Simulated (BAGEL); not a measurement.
# C3H5O (SMILES C[CH]C=O) at UHF/cc-pVDZ (density fitting with qzvpp-jkfit)

Aim: the vertical ionisation energy of C3H5O at UHF/cc-pVDZ (density fitting with qzvpp-jkfit), from 2 runs. 

The calculation is run with BAGEL 1.2.2.

12 further runs of the same task are left out: 12 set aside as unsound or not needed.

### Step 1. The system as given

The species is C3H5O (9 atoms), meant as a doublet with charge 0. SMILES: `C[CH]C=O`. The coordinates come from a GFN2-xTB relaxation.

Bond lengths: C1–C2 1.468 Å, C2–C3 1.413 Å, C3–O4 1.227 Å, C1–H5 1.093 Å, C1–H6 1.088 Å, C1–H7 1.094 Å, C2–H8 1.081 Å, C3–H9 1.107 Å. Some angles: C1–C2–C3 123.7°, C2–C3–O4 124.8°, C1–C2–H8 118.5°, C3–C2–H8 117.7°, C2–C1–H5 110.4°, C2–C1–H6 111.7°, C2–C1–H7 110.1°, C2–C3–H9 115.1°, O4–C3–H9 120.2°, H5–C1–H6 109.5°.

### Step 2. A single-point energy at UHF/cc-pVDZ (density fitting with qzvpp-jkfit)

The input, input.json:

```json
{ "bagel" : [

{
  "title" : "molecule",
  "basis" : "cc-pvdz.json",
  "df_basis" : "qzvpp-jkfit",
  "angstrom" : true,
  "geometry" : [
    { "atom" : "C", "xyz" : [      -0.509570,       1.023660,      -0.066090 ] },
    { "atom" : "C", "xyz" : [       0.249810,      -0.109880,       0.476600 ] },
    { "atom" : "C", "xyz" : [       0.501640,      -1.300310,      -0.240850 ] },
    { "atom" : "O", "xyz" : [       1.138710,      -2.255930,       0.190700 ] },
    { "atom" : "H", "xyz" : [      -1.332340,       1.287010,       0.602730 ] },
    { "atom" : "H", "xyz" : [      -0.901640,       0.806530,      -1.057020 ] },
    { "atom" : "H", "xyz" : [       0.127220,       1.911490,      -0.120920 ] },
    { "atom" : "H", "xyz" : [       0.648010,      -0.032620,       1.478600 ] },
    { "atom" : "H", "xyz" : [       0.078160,      -1.329960,      -1.263750 ] }
  ]
},

{
  "title" : "uhf",
  "nopen" : 1
},

{
  "title" : "print",
  "file" : "orbitals.molden",
  "orbitals" : true
}

]}
```

The basis set cc-pVDZ is read from a file made from the Basis Set Exchange's data (not shown).

Launch:

```bash
BAGEL_NUM_THREADS=1 BAGEL input.json > input.out
```

What it wrote:

```text
* using 1 threads per process

  ===============================================================
  ===============================================================

  *** Geometry ***

  { "atom" : "C", "xyz" : [     -0.962948,      1.934437,     -0.124892 ] },
  { "atom" : "C", "xyz" : [      0.472072,     -0.207643,      0.900643 ] },
  { "atom" : "C", "xyz" : [      0.947962,     -2.457230,     -0.455141 ] },
  { "atom" : "O", "xyz" : [      2.151850,     -4.263090,      0.360371 ] },
  { "atom" : "H", "xyz" : [     -2.517758,      2.432096,      1.138995 ] },
  { "atom" : "H", "xyz" : [     -1.703853,      1.524121,     -1.997478 ] },
  { "atom" : "H", "xyz" : [      0.240411,      3.612193,     -0.228506 ] },
  { "atom" : "H", "xyz" : [      1.224561,     -0.061643,      2.794149 ] },
  { "atom" : "H", "xyz" : [      0.147701,     -2.513260,     -2.388141 ] },

  Number of auxiliary basis functions:      392

  Since a DF basis is specified, we compute 2- and 3-index integrals:
    o Being stored without compression. Storage requirement is 0.021 GB

  Number of basis functions:       81
  Number of electrons      :       31

    * METHOD: MOLECULE                             0.20

  *** Open-shell HF ***

  === Nuclear Repulsion ===
   109.1248054897

      * DIIS with orbital gradients will be used.

  === UHF iteration (cc-pvdz.json) ===
      0       -191.12032786          0.03129307           0.09
      1       -191.25357266          0.02392445           0.09
      2       -191.29424779          0.01739843           0.09
      3       -191.34672343          0.00206601           0.09
      4       -191.34997869          0.00094463           0.09
      5       -191.35176387          0.00071956           0.09
      6       -191.35379441          0.00054439           0.08
      7       -191.35498719          0.00038448           0.08
      8       -191.35571540          0.00017688           0.08
      9       -191.35576672          0.00004989           0.08
     10       -191.35577102          0.00002139           0.08
     11       -191.35577166          0.00000949           0.08
     12       -191.35577182          0.00000355           0.08
     13       -191.35577185          0.00000179           0.08
     14       -191.35577186          0.00000101           0.08
     15       -191.35577187          0.00000055           0.08
     16       -191.35577187          0.00000020           0.08
     17       -191.35577187          0.00000012           0.08
     18       -191.35577187          0.00000010           0.10
     19       -191.35577187          0.00000008           0.08
     20       -191.35577187          0.00000006           0.08
     21       -191.35577187          0.00000003           0.08
     22       -191.35577187          0.00000001           0.08
     23       -191.35577187          0.00000001           0.08
    * SCF iteration converged.

    * S^2 (UHF) is 0.9101

    * Permanent dipole moment:
           (    0.562892,    -1.067775,     0.154679) a.u.

    * METHOD: UHF                                  2.11

    * METHOD: PRINT                                0.01

  ===============================================================
```

Run time: 2.8 s. Hardware: 1 thread of Intel Xeon Platinum 8488C (Sapphire Rapids), shared host; peak memory 0.089 GiB.

### Step 3. The singlet cation, same level

The input, hf.json:

```json
{ "bagel": [

{
  "title": "molecule",
  "basis": "cc-pvdz.json",
  "df_basis": "qzvpp-jkfit",
  "angstrom": true,
  "geometry": [
    { "atom": "C", "xyz": [   -0.509570,    1.023660,   -0.066090 ] },
    { "atom": "C", "xyz": [    0.249810,   -0.109880,    0.476600 ] },
    { "atom": "C", "xyz": [    0.501640,   -1.300310,   -0.240850 ] },
    { "atom": "O", "xyz": [    1.138710,   -2.255930,    0.190700 ] },
    { "atom": "H", "xyz": [   -1.332340,    1.287010,    0.602730 ] },
    { "atom": "H", "xyz": [   -0.901640,    0.806530,   -1.057020 ] },
    { "atom": "H", "xyz": [    0.127220,    1.911490,   -0.120920 ] },
    { "atom": "H", "xyz": [    0.648010,   -0.032620,    1.478600 ] },
    { "atom": "H", "xyz": [    0.078160,   -1.329960,   -1.263750 ] }
  ]
},
{
  "title": "hf",
  "charge": 1
},
{
  "title": "print",
  "file": "orbitals.molden",
  "orbitals": true
}

]}
```

The basis set cc-pVDZ is read from a file made from the Basis Set Exchange's data (not shown).

Launch:

```bash
BAGEL_NUM_THREADS=1 BAGEL hf.json > hf.out
```

What it wrote:

```text
* using 1 threads per process

  ===============================================================
  ===============================================================

  *** Geometry ***

  { "atom" : "C", "xyz" : [     -0.962948,      1.934437,     -0.124892 ] },
  { "atom" : "C", "xyz" : [      0.472072,     -0.207643,      0.900643 ] },
  { "atom" : "C", "xyz" : [      0.947962,     -2.457230,     -0.455141 ] },
  { "atom" : "O", "xyz" : [      2.151850,     -4.263090,      0.360371 ] },
  { "atom" : "H", "xyz" : [     -2.517758,      2.432096,      1.138995 ] },
  { "atom" : "H", "xyz" : [     -1.703853,      1.524121,     -1.997478 ] },
  { "atom" : "H", "xyz" : [      0.240411,      3.612193,     -0.228506 ] },
  { "atom" : "H", "xyz" : [      1.224561,     -0.061643,      2.794149 ] },
  { "atom" : "H", "xyz" : [      0.147701,     -2.513260,     -2.388141 ] },

  Number of auxiliary basis functions:      392

  Since a DF basis is specified, we compute 2- and 3-index integrals:
    o Being stored without compression. Storage requirement is 0.021 GB

  Number of basis functions:       81
  Number of electrons      :       31

    * METHOD: MOLECULE                             0.20

  *** RHF ***

  === Nuclear Repulsion ===
   109.1248054897

      * DIIS with orbital gradients will be used.

  === RHF iteration (cc-pvdz.json) ===
      0       -190.79493422          0.01827763           0.04
      1       -190.88401350          0.01704652           0.04
      2       -191.01810867          0.00237855           0.04
      3       -191.02359069          0.00080311           0.04
      4       -191.02429893          0.00037993           0.04
      5       -191.02453487          0.00012599           0.04
      6       -191.02456228          0.00004197           0.04
      7       -191.02456439          0.00002047           0.04
      8       -191.02456482          0.00000560           0.04
      9       -191.02456484          0.00000175           0.05
     10       -191.02456485          0.00000083           0.04
     11       -191.02456485          0.00000052           0.04
     12       -191.02456485          0.00000037           0.04
     13       -191.02456485          0.00000019           0.04
     14       -191.02456485          0.00000008           0.04
     15       -191.02456485          0.00000004           0.04
     16       -191.02456485          0.00000001           0.04
     17       -191.02456485          0.00000001           0.04
    * SCF iteration converged.

    * Permanent dipole moment:
           (    0.720574,    -1.697836,    -0.146573) a.u.

    * METHOD: HF                                   0.83

    * METHOD: PRINT                                0.01

  ===============================================================
```

Run time: 1.4 s. Hardware: 1 thread of Intel Xeon Platinum 8488C (Sapphire Rapids), shared host; peak memory 0.09 GiB.

### Step 4. Outcome

Level: UHF/cc-pVDZ (density fitting with qzvpp-jkfit).

```
                                          quantity          value
                       doublet C3H5O: total energy  -191.35577 Eh
                      doublet C3H5O: dipole moment         3.09 D
                               doublet C3H5O: ⟨S²⟩          0.910
                      singlet cation: total energy  -191.02456 Eh
                       singlet cation: HOMO energy      -19.12 eV
                       singlet cation: LUMO energy       -7.41 eV
                     singlet cation: HOMO–LUMO gap       11.71 eV
vertical ionisation energy (to the singlet cation)       9.013 eV
```

The vertical ionisation energy comes to 9.01 eV (870 kJ/mol). Only the singlet of the ionised species was computed; a triplet could lie lower. ⟨S²⟩ (doublet C3H5O) is 0.91 where a pure doublet has 0.75: the reference is spin-contaminated.
